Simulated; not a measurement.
A made-up structure of C2H3S2 (charge -1), closed shell:

```json
{"atom": "C1", "x (Å)": "0.0302", "y (Å)": "0.6933", "z (Å)": "0.1129"}
{"atom": "C2", "x (Å)": "-1.2633", "y (Å)": "-1.3449", "z (Å)": "-1.1404"}
{"atom": "S3", "x (Å)": "1.3724", "y (Å)": "-1.9790", "z (Å)": "0.8925"}
{"atom": "S4", "x (Å)": "-0.0579", "y (Å)": "-0.8045", "z (Å)": "-0.1000"}
{"atom": "H5", "x (Å)": "0.4707", "y (Å)": "0.9252", "z (Å)": "1.0845"}
{"atom": "H6", "x (Å)": "-0.9508", "y (Å)": "1.1609", "z (Å)": "0.0072"}
{"atom": "H7", "x (Å)": "0.6837", "y (Å)": "1.1150", "z (Å)": "-0.6590"}
```

It is relaxed with PBE-D4/def2-SVPD and then PBE0-D4/def2-TZVPD. Atoms count as bonded within 1.22 times the sum of their covalent radii (H–H: 0.88 Å). The end point is not checked to be a true minimum.

Problem. Does its bonding change? (Judge from chemistry; the calculation decides.)

Solution. Computed: No: no bond forms or breaks.

Where it ends: The first stage lowers the energy by 2.07 eV in 11 steps. It ends as C₂H₃S₂ ([C][S]([CH3])[S]), total charge -1:
C1  (0.069, 0.777, 0.137)
C2  (-1.469, -1.518, -0.944)
S3  (1.517, -1.772, 0.611)
S4  (-0.192, -1.015, -0.208)
H5  (0.164, 0.907, 1.215)
H6  (-0.799, 1.299, -0.264)
H7  (0.994, 1.087, -0.350)
(Å)

Labels in which every atom is bracketed show which atoms are joined, not bond orders.

For scale, one of the runs: PBE0-D4/def2-TZVPD relaxation, 193 basis functions, launched by `dft run in.yaml --threads 2 --pin off --events-out ev --progress --plain --max-ram 4352MiB`. The run took about 46 s on 2 CPU threads of an Arm Neoverse V1 (shared host).
